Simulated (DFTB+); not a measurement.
# C3H6S2 (SMILES CSC1CS1): DFTB2

Aim: the energy change on altering one bond length of C3H6S2 at DFTB2, from 2 runs. 

The calculation is run with DFTB+ 25.1.

9 further runs of the same task are left out: 9 set aside as unsound or not needed.

## (1) The system as given

C3H6S2: 11 atoms, total charge 0, spin state singlet. As SMILES, `CSC1CS1`. The coordinates come from a GFN2-xTB relaxation. This is one conformer, not always the lowest.

Bond lengths: C1–S2 1.814 Å, S2–C3 1.789 Å, C3–C4 1.478 Å, C3–S5 1.813 Å, C4–S5 1.800 Å, C1–H6 1.087 Å, C1–H7 1.087 Å, C1–H8 1.085 Å, C3–H9 1.084 Å, C4–H10 1.082 Å, C4–H11 1.082 Å. Some angles: C1–S2–C3 98.0°, S2–C3–C4 119.0°, S2–C3–S5 119.2°, C4–C3–S5 65.4°, C3–C4–S5 66.3°, C3–S5–C4 48.3°, S2–C1–H6 109.6°, S2–C1–H7 108.7°, S2–C1–H8 106.8°, S2–C3–H9 112.7°.

## (2) Energy and forces at DFTB2

start.gen

```
11 C
C S H
   1  1     -1.601550      0.904400      0.865050
   2  2     -0.697770     -0.668560      0.856070
   3  1      0.712810     -0.139050     -0.108120
   4  1      1.478280     -1.147690     -0.869920
   5  2      0.553820     -0.005490     -1.909430
   6  3     -1.022210      1.655350      1.395250
   7  3     -1.782530      1.207920     -0.162760
   8  3     -2.540660      0.724080      1.376880
   9  3      1.239690      0.692500      0.344770
  10  3      2.555940     -1.060250     -0.918570
  11  3      1.104160     -2.163200     -0.869230
```

dftb_in.hsd

```
Geometry = GenFormat {
  <<< "start.gen"
}
Hamiltonian = DFTB {
  SCC = Yes
  SlaterKosterFiles = Type2FileNames {
    Prefix = "slakos/"
    Separator = ""
    Suffix = ".spl"
    LowerCaseTypeName = Yes
  }
  MaxAngularMomentum = {
    C = "p"
    S = "d"
    H = "s"
  }
  SCCTolerance = 1e-08
  MaxSCCIterations = 300
  Filling = Fermi {
    Temperature [Kelvin] = 300
  }
  SpinPolarisation = Colinear {
    UnpairedElectrons = 0
  }
  SpinConstants = {
    ShellResolvedSpin = No
    C = -0.023
    S = -0.016
    H = -0.072
  }
}
Analysis = {
  PrintForces = Yes
}
Options = {
  WriteResultsTag = Yes
}
InputVersion = 25.1
```

The run is started by

```bash
$ dftb+ > output.log
```

Output:

```text
|  DFTB+ development version (commit: a23bfb2)

Reading input file 'dftb_in.hsd'
Parser version: 14

--------------------------------------------------------------------------------
Reading SK-files:
./slakos/cc.spl
./slakos/cs.spl
./slakos/ch.spl
./slakos/ss.spl
./slakos/sh.spl
./slakos/hh.spl
Done.

Processed input in HSD format written to 'dftb_pin.hsd'

Starting initialization...
--------------------------------------------------------------------------------
OpenMP threads:              1
Chosen random seed:          1651011131
Current stacksize:           unlimited
Mode:                        Static calculation
Self consistent charges:     Yes
SCC-tolerance:                 0.100000E-07
Max. scc iterations:                    300
Shell resolved Hubbard:      No
Spin polarisation:           Yes
Nr. of up electrons:            15.000000
Nr. of down electrons:          15.000000
Periodic boundaries:         No
Electronic solver:           Relatively robust
Mixer:                       Broyden mixer
Mixing parameter:                  0.200000
Nr. of chrg. vec. in memory:            300
Max. SCC-cycles:                        300
Electronic temperature:              0.950045E-03 H      0.258520E-01 eV
Initial charges:             Set automatically (system chrg:   0.000E+00)
Included shells:             C:  s, p
                             S:  s, p, d
                             H:  s
Spin coupling constants:     C   1(s)-1(s):  -0.230000E-01
                             C   1(s)-2(p):  -0.230000E-01
                             C   2(p)-1(s):  -0.230000E-01
                             C   2(p)-2(p):  -0.230000E-01
                             S   1(s)-1(s):  -0.160000E-01
                             S   1(s)-2(p):  -0.160000E-01
                             S   1(s)-3(d):  -0.160000E-01
                             S   2(p)-1(s):  -0.160000E-01
                             S   2(p)-2(p):  -0.160000E-01
                             S   2(p)-3(d):  -0.160000E-01
                             S   3(d)-1(s):  -0.160000E-01
                             S   3(d)-2(p):  -0.160000E-01
                             S   3(d)-3(d):  -0.160000E-01
                             H   1(s)-1(s):  -0.720000E-01
Extra options:
                             Mulliken analysis
                             Force calculation
Force type                   original

--------------------------------------------------------------------------------

***  Geometry step: 0

 iSCC Total electronic   Diff electronic      SCC error
    1   -0.12383133E+02    0.00000000E+00    0.43593511E+00
    2   -0.12377685E+02   -0.12383133E+02    0.21159406E+00
    3   -0.12389782E+02    0.54485383E-02    0.10663260E+00
    4   -0.12394317E+02   -0.12096780E-01    0.12379528E-01
    5   -0.12394406E+02   -0.45358440E-02    0.36342484E-02
    6   -0.12394407E+02   -0.88498224E-04    0.16974246E-02
    7   -0.12394408E+02   -0.13610824E-05    0.27118125E-03
    8   -0.12394409E+02   -0.12745770E-05    0.85865926E-04
    9   -0.12394409E+02   -0.23340935E-07    0.58272417E-04
   10   -0.12394409E+02   -0.22437696E-09    0.75488846E-05
   11   -0.12394409E+02   -0.27047342E-09    0.15936864E-05
   12   -0.12394409E+02   -0.73363537E-11    0.42072000E-06
   13   -0.12394409E+02   -0.21849189E-12    0.69089393E-07
   14   -0.12394409E+02   -0.79936058E-13    0.78658043E-09

Total Energy:                      -12.2422219219 H         -333.1278 eV
Extrapolated to 0K:                -12.2422219219 H         -333.1278 eV
Total Mermin free energy:          -12.2422219219 H         -333.1278 eV
Force related energy:              -12.2422219219 H         -333.1278 eV

--------------------------------------------------------------------------------
--------------------------------------------------------------------------------
SCC                                    +       0.01 ( 86.1%)       0.03 ( 92.6%)
--------------------------------------------------------------------------------
Missing                                +       0.00 ( 13.9%)       0.00 (  7.4%)
Total                                  =       0.02 (100.0%)       0.03 (100.0%)
--------------------------------------------------------------------------------
```

detailed.out:

```text
Fermi distribution function

Calculation with static geometry

********************************************************************************
 iSCC Total electronic   Diff electronic      SCC error
   14   -0.12394409E+02   -0.79936058E-13    0.78658043E-09
********************************************************************************

 Total charge:     0.00000000

 Atomic gross charges (e)
 Atom           Charge
    1      -0.14299919
    2      -0.12359543
    3       0.06027421
    4      -0.07081095
    5      -0.17267023
    6       0.06843765
    7       0.07931209
    8       0.07588638
    9       0.06682005
   10       0.07572763
   11       0.08361777

Nr. of electrons (up):     15.00000000
Atom populations (up)
 Atom       Population
    1       2.07149959
    2       3.06179771
    3       1.96986289
    4       2.03540548
    5       3.08633511
    6       0.46578117
    7       0.46034395
    8       0.46205681
    9       0.46658997
   10       0.46213618
   11       0.45819111

l-shell populations (up)
 Atom Sh.   l       Population
    1   1   0       0.64073992
    1   2   1       1.43075967
    2   1   0       0.90157566
    2   2   1       2.10910345
    2   3   2       0.05111860
    3   1   0       0.62243995
    3   2   1       1.34742294
    4   1   0       0.62668864
    4   2   1       1.40871683
    5   1   0       0.92040752
    5   2   1       2.14227464
    5   3   2       0.02365296
    6   1   0       0.46578117
    7   1   0       0.46034395
    8   1   0       0.46205681
    9   1   0       0.46658997
   10   1   0       0.46213618
   11   1   0       0.45819111

Orbital populations (up)
 Atom Sh.   l   m       Population  Label
    1   1   0   0       0.64073992  s
    1   2   1  -1       0.45699660  p_y
    1   2   1   0       0.49065544  p_z
    1   2   1   1       0.48310763  p_x
    2   1   0   0       0.90157566  s
    2   2   1  -1       0.65250261  p_y
    2   2   1   0       0.84412848  p_z
    2   2   1   1       0.61247236  p_x
    2   3   2  -2       0.00673652  d_xy
    2   3   2  -1       0.01260336  d_yz
    2   3   2   0       0.01371190  d_z2
    2   3   2   1       0.00533734  d_xz
    2   3   2   2       0.01272947  d_x2-y2
    3   1   0   0       0.62243995  s
    3   2   1  -1       0.47992364  p_y
    3   2   1   0       0.40083723  p_z
    3   2   1   1       0.46666207  p_x
    4   1   0   0       0.62668864  s
    4   2   1  -1       0.44838874  p_y
    4   2   1   0       0.50351566  p_z
    4   2   1   1       0.45681243  p_x
    5   1   0   0       0.92040752  s
    5   2   1  -1       0.75875207  p_y
    5   2   1   0       0.54893727  p_z
    5   2   1   1       0.83458530  p_x
    5   3   2  -2       0.00331718  d_xy
    5   3   2  -1       0.00498900  d_yz
    5   3   2   0      -0.00011057  d_z2
    5   3   2   1       0.00832105  d_xz
    5   3   2   2       0.00713630  d_x2-y2
    6   1   0   0       0.46578117  s
    7   1   0   0       0.46034395  s
    8   1   0   0       0.46205681  s
    9   1   0   0       0.46658997  s
   10   1   0   0       0.46213618  s
   11   1   0   0       0.45819111  s

Nr. of electrons (down):     15.00000000
Atom populations (down)
 Atom       Population
    1       2.07149959
    2       3.06179771
    3       1.96986289
    4       2.03540548
    5       3.08633511
    6       0.46578117
    7       0.46034395
    8       0.46205681
    9       0.46658997
   10       0.46213618
   11       0.45819111

l-shell populations (down)
 Atom Sh.   l       Population
    1   1   0       0.64073992
    1   2   1       1.43075967
    2   1   0       0.90157566
    2   2   1       2.10910345
    2   3   2       0.05111860
    3   1   0       0.62243995
    3   2   1       1.34742294
    4   1   0       0.62668864
    4   2   1       1.40871683
    5   1   0       0.92040752
    5   2   1       2.14227464
    5   3   2       0.02365296
    6   1   0       0.46578117
    7   1   0       0.46034395
    8   1   0       0.46205681
    9   1   0       0.46658997
   10   1   0       0.46213618
   11   1   0       0.45819111

Orbital populations (down)
 Atom Sh.   l   m       Population  Label
    1   1   0   0       0.64073992  s
    1   2   1  -1       0.45699660  p_y
    1   2   1   0       0.49065544  p_z
    1   2   1   1       0.48310763  p_x
    2   1   0   0       0.90157566  s
    2   2   1  -1       0.65250261  p_y
    2   2   1   0       0.84412848  p_z
    2   2   1   1       0.61247236  p_x
    2   3   2  -2       0.00673652  d_xy
    2   3   2  -1       0.01260336  d_yz
    2   3   2   0       0.01371190  d_z2
    2   3   2   1       0.00533734  d_xz
    2   3   2   2       0.01272947  d_x2-y2
    3   1   0   0       0.62243995  s
    3   2   1  -1       0.47992364  p_y
    3   2   1   0       0.40083723  p_z
    3   2   1   1       0.46666207  p_x
    4   1   0   0       0.62668864  s
    4   2   1  -1       0.44838874  p_y
    4   2   1   0       0.50351566  p_z
    4   2   1   1       0.45681243  p_x
    5   1   0   0       0.92040752  s
    5   2   1  -1       0.75875207  p_y
    5   2   1   0       0.54893727  p_z
    5   2   1   1       0.83458530  p_x
    5   3   2  -2       0.00331718  d_xy
    5   3   2  -1       0.00498900  d_yz
    5   3   2   0      -0.00011057  d_z2
    5   3   2   1       0.00832105  d_xz
    5   3   2   2       0.00713630  d_x2-y2
    6   1   0   0       0.46578117  s
    7   1   0   0       0.46034395  s
    8   1   0   0       0.46205681  s
    9   1   0   0       0.46658997  s
   10   1   0   0       0.46213618  s
   11   1   0   0       0.45819111  s

Spin  up
Fermi level:                        -0.1430995887 H           -3.8939 eV
Band energy:                        -6.0395546274 H         -164.3446 eV
TS:                                  0.0000000000 H            0.0000 eV
Band free energy (E-TS):            -6.0395546274 H         -164.3446 eV
Extrapolated E(0K):                 -6.0395546274 H         -164.3446 eV
Input / Output electrons (up):     15.0000000000     15.0000000000

Spin  down
Fermi level:                        -0.1430995887 H           -3.8939 eV
Band energy:                        -6.0395546274 H         -164.3446 eV
TS:                                  0.0000000000 H            0.0000 eV
Band free energy (E-TS):            -6.0395546274 H         -164.3446 eV
Extrapolated E(0K):                 -6.0395546274 H         -164.3446 eV
Input / Output electrons (down):     15.0000000000     15.0000000000

Energy H0:                         -12.4010423158 H         -337.4495 eV
Energy SCC:                          0.0066337927 H            0.1805 eV
Energy SPIN:                         0.0000000000 H            0.0000 eV
Total Electronic energy:           -12.3944085231 H         -337.2690 eV
Repulsive energy:                    0.1521866012 H            4.1412 eV
Total energy:                      -12.2422219219 H         -333.1278 eV
Extrapolated to 0:                 -12.2422219219 H         -333.1278 eV
Total Mermin free energy:          -12.2422219219 H         -333.1278 eV
Force related energy:              -12.2422219219 H         -333.1278 eV

Non-constrained calculation

SCC converged

Total Forces
    1      0.002396710416     -0.013219313188      0.002321129803
    2     -0.000350358117     -0.005098390251     -0.000662780491
    3     -0.001521966443     -0.008530069397      0.009768461190
    4     -0.003132772237      0.004008553596      0.002023729052
    5     -0.008200200710      0.006836039156     -0.021744134336
    6      0.000919358226      0.008130075709      0.002402394290
    7     -0.003028981210      0.005978801027     -0.005102167520
    8     -0.006978751686      0.003985698022      0.002547901970
    9      0.010632525990      0.008481806142      0.004933531893
   10      0.010275977021     -0.000266098211      0.001912588872
   11     -0.001011541251     -0.010307102605      0.001599345277

Maximal derivative component:        0.217441E-01 au

Dipole moment:    0.23149609    0.14414412    0.42166499 au
Dipole moment:    0.58840441    0.36637785    1.07176559 Debye
```

Wall time 0.08 s (1 thread of Intel Xeon Platinum 8488C (Sapphire Rapids), shared host).

[end of part 1 of 2]
